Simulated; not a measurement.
**Bromine, solid Br2 (Cmce) under r²SCAN: how the Gaussian smearing moves the result**

How small must the Gaussian smearing width be for energy and pressure to settle? The geometry was relaxed under r²SCAN beforehand and stays fixed; 7 values are run, from 0.01 to 1.0 eV. Wanted are the values from which on the energy stays within 10 and 1 meV/atom, and the pressure within 0.5 GPa, of the narrowest run. Within the series other settings stay, but some runs also write fields, which adds to their time. Spin polarisation is left out.

Computed with an electronic-structure code (DFT r²SCAN, plane waves with PAW, scalar-relativistic, unless a step says otherwise).

1 further run of the same task is left out (set aside as unsound or not needed).

## (1) The structure to begin with

Symmetry: Cmce, No. 64, orthorhombic system. The conventional cell has a = 7.112 Å, b = 4.255 Å, c = 8.770 Å, α = 90.00°, β = 90.00°, γ = 90.00°. Br (site symmetry m) is surrounded by 1 Br at 2.35 Å.

As a file:

```cif
data_structure
_symmetry_space_group_name_H-M 'P 1'
_symmetry_Int_Tables_number 1
_cell_length_a 4.1439
_cell_length_b 4.1439
_cell_length_c 8.7700
_cell_angle_alpha 90.000
_cell_angle_beta 90.000
_cell_angle_gamma 61.780
_cell_volume 132.70
loop_
_atom_site_label
_atom_site_type_symbol
_atom_site_fract_x
_atom_site_fract_y
_atom_site_fract_z
_atom_site_occupancy
Br1 Br 0.86082 0.13918 0.11578 1
Br2 Br 0.63918 0.36082 0.61578 1
Br3 Br 0.13918 0.86082 0.88422 1
Br4 Br 0.36082 0.63918 0.38422 1
```

## (2) Run at 0.01 eV

The run at 0.01 eV.

Contents of input.yaml:

```yaml
crystal:
  lattice:
    - [3.5561452287, -2.1274589715, 0.0]
    - [3.5561452287, 2.1274589715, 0.0]
    - [0.0, 0.0, 8.7699810166]
  atoms:
    - { symbol: Br, position: [0.8608174711, 0.1391825289, 0.1157818195] }
    - { symbol: Br, position: [0.6391825289, 0.3608174711, 0.6157818195] }
    - { symbol: Br, position: [0.1391825289, 0.8608174711, 0.8842181805] }
    - { symbol: Br, position: [0.3608174711, 0.6391825289, 0.3842181805] }
hamiltonian:
  xc: r2scan
  pseudopotentials:
    kind: paw
    paw:
      Br: "pseudopotentials/Br.paw"
basis:
  ecutwfc: 500
  fft_grid_basis: typed
kpoints:
  mp_grid: { grid: [9, 9, 4], shift: [0, 0, 0] }
magnetization:
  spin_polarized: false
scf:
  occupations: { method: gaussian, width: 0.01 }
  lower_state_search: "off"
output:
  stress: true
  write_density: true
  write_potential: true
  elf: true
  volumetric_format: npy
```

Started as:

```sh
$ dft run input.yaml --threads 2 --pin off --max-ram 5120MiB --backend cpu --events-out ev --progress --plain --runs-dir out
```

Standard output (excerpt; [...] marks lines left out):

```text
Warning: RAYON_NUM_THREADS=2 ignored (pool sized by the plan → 2); use --threads N
[...]
Pseudopotentials: kind: paw
Pseudopotential: Br, paw, valence charge 7, recommended cutoff 500 eV (meta_gga), <dir>
Functional definition: r2SCAN
[...]
Crystal: 4 atoms, lattice volume = 132.700 Å³
Basis set: ecut = 500 eV, 3373 PW (Γ), exchange–correlation on 128×128×256 points (64 copies of the dense FFT grid, shifted against one another)
Bands: 18, of which v1, the nominal top of the filled ones, is band 14 counted from 1 (13 counted from 0)
Symmetry: 8 space group operations
Space group: Cmce (ITA 64), of the structure as read, at distance tolerance 5.1e-5 Å
k-points: 75 of 324
[...]
SCF iter   1: F=-11171.432079 eV  HF=-11171.421309 eV  |F-HF|=1.08e-2  |Δ(HF+E_count)|=         —  Δρ=2.79e-3  dr2=7.03e-3  dr2_τ=3.05e-2  ethr=1.77e-3  ⟨swp⟩=7.0  Hψ=8315  notcnv=0
[...]
SCF iter   6: F=-11171.434222 eV  HF=-11171.434222 eV  |F-HF|=3.37e-9  |Δ(HF+E_count)|=   7.01e-8  Δρ=1.66e-6  dr2=6.10e-9  dr2_τ=6.43e-10  ethr=3.00e-10  ⟨swp⟩=7.0  Hψ=10126  notcnv=0
[...]
SCF converged after 6 iterations
Free energy (F): -11171.434222 eV
[...]
E sigma→0 (E₀):  -11171.434222 eV
Fermi energy:    2.301886 eV
[...]
--- Stress (GPa, compression-positive) ---
       -0.011199       0.000000       0.000000
        0.000000      -0.032001       0.000000
        0.000000       0.000000      -0.011810
  P = ⅓ Tr σ = -0.0183 GPa (-0.183 kbar)
--- Band table (eV; the first three rows and the last of 75) ---
  k-point 0: bands = ["-14.9956", "-14.4852", "-12.4807", "-11.4565", "-3.7711", "-2.3132", "-0.7558", "-0.5353", "-0.5156", "-0.2105", "0.2347", "0.9890", "1.1033", "1.4605", "3.1433", "4.1614", "7.8995", "8.5709"]
[...]
```

Wall time 13 s (2 threads of Arm Neoverse V2, shared host); peak memory 0.71 GiB.

## (3) Run at 0.03 eV

The run at 0.03 eV.

Edit input.yaml of step 2 so:

```diff
@@ -24,3 +24,3 @@
 scf:
-  occupations: { method: gaussian, width: 0.01 }
+  occupations: { method: gaussian, width: 0.03 }
   lower_state_search: "off"
```

Started as:

```sh
$ dft run input.yaml --threads 2 --pin off --max-ram 5120MiB --backend cpu --events-out ev --progress --plain --runs-dir out
```

Standard output (excerpt; [...] marks lines left out):

```text
Warning: RAYON_NUM_THREADS=2 ignored (pool sized by the plan → 2); use --threads N
[...]
[... 3 set-up lines as earlier in the session ...]
[...]
Crystal: 4 atoms, lattice volume = 132.700 Å³
Basis set: ecut = 500 eV, 3373 PW (Γ), exchange–correlation on 128×128×256 points (64 copies of the dense FFT grid, shifted against one another)
Bands: 18, of which v1, the nominal top of the filled ones, is band 14 counted from 1 (13 counted from 0)
[... 2 set-up lines as earlier in the session ...]
k-points: 75 of 324
[...]
SCF iter   1: F=-11171.432074 eV  HF=-11171.421305 eV  |F-HF|=1.08e-2  |Δ(HF+E_count)|=         —  Δρ=2.79e-3  dr2=7.03e-3  dr2_τ=3.05e-2  ethr=1.77e-3  ⟨swp⟩=6.7  Hψ=8248  notcnv=0
[...]
SCF iter   6: F=-11171.434222 eV  HF=-11171.434222 eV  |F-HF|=3.37e-9  |Δ(HF+E_count)|=   7.05e-8  Δρ=1.66e-6  dr2=6.11e-9  dr2_τ=6.45e-10  ethr=3.01e-10  ⟨swp⟩=7.1  Hψ=10340  notcnv=0
[...]
SCF converged after 6 iterations
Free energy (F): -11171.434222 eV
[...]
E sigma→0 (E₀):  -11171.434222 eV
Fermi energy:    2.301886 eV
[...]
--- Stress (GPa, compression-positive) ---
       -0.011199       0.000000       0.000000
        0.000000      -0.032001       0.000000
        0.000000       0.000000      -0.011810
  P = ⅓ Tr σ = -0.0183 GPa (-0.183 kbar)
--- Band table (eV; the first three rows and the last of 75) ---
  k-point 0: bands = ["-14.9956", "-14.4852", "-12.4807", "-11.4565", "-3.7711", "-2.3132", "-0.7558", "-0.5353", "-0.5156", "-0.2105", "0.2347", "0.9890", "1.1033", "1.4605", "3.1433", "4.1614", "7.8995", "8.5709"]
[...]
```

Wall time 13 s (2 threads of Arm Neoverse V2, shared host); peak memory 0.71 GiB.

## (4) Run at 0.1 eV

The run at 0.1 eV.

Edit input.yaml of step 3 so:

```diff
@@ -24,3 +24,3 @@
 scf:
-  occupations: { method: gaussian, width: 0.03 }
+  occupations: { method: gaussian, width: 0.1 }
   lower_state_search: "off"
@@ -28,5 +28 @@
   stress: true
-  write_density: true
-  write_potential: true
-  elf: true
-  volumetric_format: npy
```

Started as:

```sh
$ dft run input.yaml --threads 2 --pin off --max-ram 5120MiB --backend cpu --events-out ev --progress --plain --runs-dir out
```

Standard output (excerpt; [...] marks lines left out):

```text
Warning: RAYON_NUM_THREADS=2 ignored (pool sized by the plan → 2); use --threads N
[...]
[... 3 set-up lines as earlier in the session ...]
[...]
Crystal: 4 atoms, lattice volume = 132.700 Å³
Basis set: ecut = 500 eV, 3373 PW (Γ), exchange–correlation on 128×128×256 points (64 copies of the dense FFT grid, shifted against one another)
Bands: 18, of which v1, the nominal top of the filled ones, is band 14 counted from 1 (13 counted from 0)
[... 2 set-up lines as earlier in the session ...]
k-points: 75 of 324
[...]
SCF iter   1: F=-11171.431851 eV  HF=-11171.421095 eV  |F-HF|=1.08e-2  |Δ(HF+E_count)|=         —  Δρ=2.79e-3  dr2=7.05e-3  dr2_τ=3.05e-2  ethr=1.77e-3  ⟨swp⟩=6.3  Hψ=8086  notcnv=0
[...]
SCF iter   6: F=-11171.434222 eV  HF=-11171.434222 eV  |F-HF|=3.84e-9  |Δ(HF+E_count)|=   8.12e-8  Δρ=1.70e-6  dr2=6.11e-9  dr2_τ=6.05e-10  ethr=3.36e-10  ⟨swp⟩=3.0  Hψ=6137  notcnv=0
[...]
SCF converged after 6 iterations
Free energy (F): -11171.434222 eV
[...]
E sigma→0 (E₀):  -11171.434222 eV
Fermi energy:    2.299146 eV
[...]
--- Stress (GPa, compression-positive) ---
       -0.011203       0.000000       0.000000
        0.000000      -0.032006       0.000000
        0.000000       0.000000      -0.011812
  P = ⅓ Tr σ = -0.0183 GPa (-0.183 kbar)
```

Wall time 9.6 s (2 threads of Arm Neoverse V2, shared host); peak memory 0.71 GiB.

## (5) Run at 0.2 eV

The run at 0.2 eV.

Edit input.yaml of step 4 so:

```diff
@@ -24,3 +24,3 @@
 scf:
-  occupations: { method: gaussian, width: 0.1 }
+  occupations: { method: gaussian, width: 0.2 }
   lower_state_search: "off"
```

Started as:

```sh
$ dft run input.yaml --threads 2 --pin off --max-ram 5120MiB --backend cpu --events-out ev --progress --plain --runs-dir out
```

Standard output (excerpt; [...] marks lines left out):

```text
Warning: RAYON_NUM_THREADS=2 ignored (pool sized by the plan → 2); use --threads N
[...]
[... 3 set-up lines as earlier in the session ...]
[...]
Crystal: 4 atoms, lattice volume = 132.700 Å³
Basis set: ecut = 500 eV, 3373 PW (Γ), exchange–correlation on 128×128×256 points (64 copies of the dense FFT grid, shifted against one another)
Bands: 18, of which v1, the nominal top of the filled ones, is band 14 counted from 1 (13 counted from 0)
[... 2 set-up lines as earlier in the session ...]
k-points: 75 of 324
[...]
SCF iter   1: F=-11171.431571 eV  HF=-11171.420852 eV  |F-HF|=1.07e-2  |Δ(HF+E_count)|=         —  Δρ=2.80e-3  dr2=7.12e-3  dr2_τ=3.04e-2  ethr=1.77e-3  ⟨swp⟩=5.5  Hψ=7660  notcnv=0
[...]
SCF iter   6: F=-11171.434222 eV  HF=-11171.434222 eV  |F-HF|=4.14e-9  |Δ(HF+E_count)|=   1.01e-7  Δρ=1.77e-6  dr2=6.37e-9  dr2_τ=6.69e-10  ethr=3.57e-10  ⟨swp⟩=5.0  Hψ=5423  notcnv=0
[...]
SCF converged after 6 iterations
Free energy (F): -11171.434222 eV
[...]
E sigma→0 (E₀):  -11171.434222 eV
Fermi energy:    2.285159 eV
[...]
--- Stress (GPa, compression-positive) ---
       -0.011195       0.000000       0.000000
        0.000000      -0.032011       0.000000
        0.000000       0.000000      -0.011815
  P = ⅓ Tr σ = -0.0183 GPa (-0.183 kbar)
```

Wall time 9.1 s (2 threads of Arm Neoverse V2, shared host); peak memory 0.71 GiB.

## (6) Run at 0.3 eV

The run at 0.3 eV.

Edit input.yaml of step 5 so:

```diff
@@ -24,3 +24,3 @@
 scf:
-  occupations: { method: gaussian, width: 0.2 }
+  occupations: { method: gaussian, width: 0.3 }
   lower_state_search: "off"
```

Started as:

```sh
$ dft run input.yaml --threads 2 --pin off --max-ram 5120MiB --backend cpu --events-out ev --progress --plain --runs-dir out
```

Standard output (excerpt; [...] marks lines left out):

```text
Warning: RAYON_NUM_THREADS=2 ignored (pool sized by the plan → 2); use --threads N
[...]
[... 3 set-up lines as earlier in the session ...]
[...]
Crystal: 4 atoms, lattice volume = 132.700 Å³
Basis set: ecut = 500 eV, 3373 PW (Γ), exchange–correlation on 128×128×256 points (64 copies of the dense FFT grid, shifted against one another)
Bands: 18, of which v1, the nominal top of the filled ones, is band 14 counted from 1 (13 counted from 0)
[... 2 set-up lines as earlier in the session ...]
k-points: 75 of 324
[...]
SCF iter   1: F=-11171.432222 eV  HF=-11171.421422 eV  |F-HF|=1.08e-2  |Δ(HF+E_count)|=         —  Δρ=2.78e-3  dr2=6.99e-3  dr2_τ=3.06e-2  ethr=1.77e-3  ⟨swp⟩=5.6  Hψ=7697  notcnv=0
[...]
SCF iter   6: F=-11171.434223 eV  HF=-11171.434223 eV  |F-HF|=3.82e-9  |Δ(HF+E_count)|=   6.65e-8  Δρ=1.66e-6  dr2=5.96e-9  dr2_τ=5.71e-10  ethr=2.78e-10  ⟨swp⟩=3.0  Hψ=6082  notcnv=0
[...]
SCF converged after 6 iterations
Free energy (F): -11171.434223 eV
[...]
E sigma→0 (E₀):  -11171.434220 eV
Entropy (-TS):   -0.000005 eV (-0.001 meV/atom)
Fermi energy:    2.281831 eV
[...]
--- Stress (GPa, compression-positive) ---
       -0.011206       0.000000       0.000000
        0.000000      -0.032003       0.000000
        0.000000       0.000000      -0.011780
  P = ⅓ Tr σ = -0.0183 GPa (-0.183 kbar)
```

Run time: 9.4 s. Hardware: 2 threads of Arm Neoverse V2, shared host; peak memory 0.71 GiB.

## (7) Run at 0.6 eV

The run at 0.6 eV.

Edit input.yaml of step 6 so:

```diff
@@ -24,3 +24,3 @@
 scf:
-  occupations: { method: gaussian, width: 0.3 }
+  occupations: { method: gaussian, width: 0.6 }
   lower_state_search: "off"
@@ -28 +28,5 @@
   stress: true
+  write_density: true
+  write_potential: true
+  elf: true
+  volumetric_format: npy
```

Started as:

```sh
$ dft run input.yaml --threads 2 --pin off --max-ram 5120MiB --backend cpu --events-out ev --progress --plain --runs-dir out
```

Standard output (excerpt; [...] marks lines left out):

```text
Warning: RAYON_NUM_THREADS=2 ignored (pool sized by the plan → 2); use --threads N
band count auto-derived: 19 (N_el = 28.0; filled up to band 14; 18 by the electrons, moments and atoms)
[...]
[... 3 set-up lines as earlier in the session ...]
[...]
Crystal: 4 atoms, lattice volume = 132.700 Å³
Basis set: ecut = 500 eV, 3373 PW (Γ), exchange–correlation on 128×128×256 points (64 copies of the dense FFT grid, shifted against one another)
Bands: 19, of which v1, the nominal top of the filled ones, is band 14 counted from 1 (13 counted from 0)
[... 2 set-up lines as earlier in the session ...]
k-points: 75 of 324
[...]
SCF iter   1: F=-11171.435739 eV  HF=-11171.424805 eV  |F-HF|=1.09e-2  |Δ(HF+E_count)|=         —  Δρ=2.65e-3  dr2=6.27e-3  dr2_τ=3.05e-2  ethr=1.77e-3  ⟨swp⟩=5.8  Hψ=8145  notcnv=0
[...]
SCF iter   6: F=-11171.437218 eV  HF=-11171.437218 eV  |F-HF|=2.54e-9  |Δ(HF+E_count)|=   4.79e-8  Δρ=1.43e-6  dr2=4.72e-9  dr2_τ=2.97e-10  ethr=2.25e-10  ⟨swp⟩=9.1  Hψ=12601  notcnv=0
[...]
SCF converged after 6 iterations
Free energy (F): -11171.437218 eV
[...]
E sigma→0 (E₀):  -11171.424394 eV
Entropy (-TS):   -0.025648 eV (-6.412 meV/atom)
Fermi energy:    2.330352 eV
[...]
--- Stress (GPa, compression-positive) ---
       -0.016397       0.000000       0.000000
        0.000000      -0.013242       0.000000
        0.000000       0.000000       0.097981
  P = ⅓ Tr σ = 0.0228 GPa (0.228 kbar)
--- Band table (eV; the first three rows and the last of 75) ---
  k-point 0: bands = ["-14.9946", "-14.4841", "-12.4804", "-11.4562", "-3.7694", "-2.3115", "-0.7549", "-0.5347", "-0.5161", "-0.2109", "0.2350", "0.9893", "1.1026", "1.4596", "3.1445", "4.1625", "7.8990", "8.5711", "9.1419"]
[...]
```

Run time: 13 s. Hardware: 2 threads of Arm Neoverse V2, shared host; peak memory 0.72 GiB.

## (8) Run at 1.0 eV

The run at 1.0 eV.

Edit input.yaml of step 7 so:

```diff
@@ -24,3 +24,3 @@
 scf:
-  occupations: { method: gaussian, width: 0.6 }
+  occupations: { method: gaussian, width: 1.0 }
   lower_state_search: "off"
```

Started as:

```sh
$ dft run input.yaml --threads 2 --pin off --max-ram 5120MiB --backend cpu --events-out ev --progress --plain --runs-dir out
```

Standard output (excerpt; [...] marks lines left out):

```text
Warning: RAYON_NUM_THREADS=2 ignored (pool sized by the plan → 2); use --threads N
band count auto-derived: 21 (N_el = 28.0; filled up to band 14; 18 by the electrons, moments and atoms)
[...]
[... 3 set-up lines as earlier in the session ...]
[...]
Crystal: 4 atoms, lattice volume = 132.700 Å³
Basis set: ecut = 500 eV, 3373 PW (Γ), exchange–correlation on 128×128×256 points (64 copies of the dense FFT grid, shifted against one another)
Bands: 21, of which v1, the nominal top of the filled ones, is band 14 counted from 1 (13 counted from 0)
[... 2 set-up lines as earlier in the session ...]
k-points: 75 of 324
[...]
SCF iter   1: F=-11171.522576 eV  HF=-11171.512539 eV  |F-HF|=1.00e-2  |Δ(HF+E_count)|=         —  Δρ=1.89e-3  dr2=3.18e-3  dr2_τ=2.75e-2  ethr=1.77e-3  ⟨swp⟩=5.8  Hψ=8861  notcnv=0
[...]
SCF iter   6: F=-11171.524211 eV  HF=-11171.524211 eV  |F-HF|=3.77e-10  |Δ(HF+E_count)|=   1.02e-7  Δρ=1.23e-6  dr2=3.34e-9  dr2_τ=6.55e-10  ethr=3.38e-10  ⟨swp⟩=12.5  Hψ=14374  notcnv=0
[...]
SCF converged after 6 iterations
Free energy (F): -11171.524211 eV
[...]
E sigma→0 (E₀):  -11171.293268 eV
Entropy (-TS):   -0.461886 eV (-115.471 meV/atom)
Fermi energy:    2.405567 eV
[...]
--- Stress (GPa, compression-positive) ---
       -0.082402       0.000000       0.000000
        0.000000       0.462323       0.000000
        0.000000       0.000000       1.537097
  P = ⅓ Tr σ = 0.6390 GPa (6.390 kbar)
--- Band table (eV; the first three rows and the last of 75) ---
  k-point 0: bands = ["-14.9805", "-14.4689", "-12.4738", "-11.4502", "-3.7448", "-2.2885", "-0.7444", "-0.5260", "-0.5192", "-0.2144", "0.2410", "0.9931", "1.0955", "1.4515", "3.1605", "4.1796", "7.8932", "8.5737", "9.1503", "10.5072", "11.6726"]
[...]
```

It took 14 s on 2 threads of Arm Neoverse V2, shared host; peak memory 0.72 GiB.

## (9) All values side by side

Differences are taken from the run at 0.01 eV.

```tsv
smearing (eV)	F (meV/atom)	E(σ → 0) (meV/atom)	P (GPa)	SCF cycles	CPU time
0.01	0.00	0.00	-0.02	6	25 s
0.03	0.00	0.00	-0.02	6	26 s
0.1	0.00	0.00	-0.02	6	19 s
0.2	0.00	0.00	-0.02	6	18 s
0.3	0.00	0.00	-0.02	6	19 s
0.6	-0.75	2.46	0.02	6	27 s
1.0	-22.50	35.24	0.64	6	29 s
```

## (10) Results

```
                                    quantity         value
E(σ → 0) stays within 10 meV/atom of 0.01 eV  up to 0.6 eV
            E(σ → 0) stays within 1 meV/atom  up to 0.3 eV
               pressure stays within 0.5 GPa  up to 0.6 eV
                         pressure at 0.01 eV     -0.02 GPa
```

In words: At 1.0 eV the energy differs by +35.2 meV/atom and the pressure by +0.7 GPa. Over the range F shifts by -22.5 meV/atom, while E(σ → 0) shifts by +35.2. While the width stays far under the gap, it changes nothing. The cell taken over is 4 % larger than the measured one (31.89 Å³/atom, COD).

The gaps are Kohn-Sham values of a semilocal functional, not quasiparticle or optical gaps. Such gaps usually fall short of the measured ones.
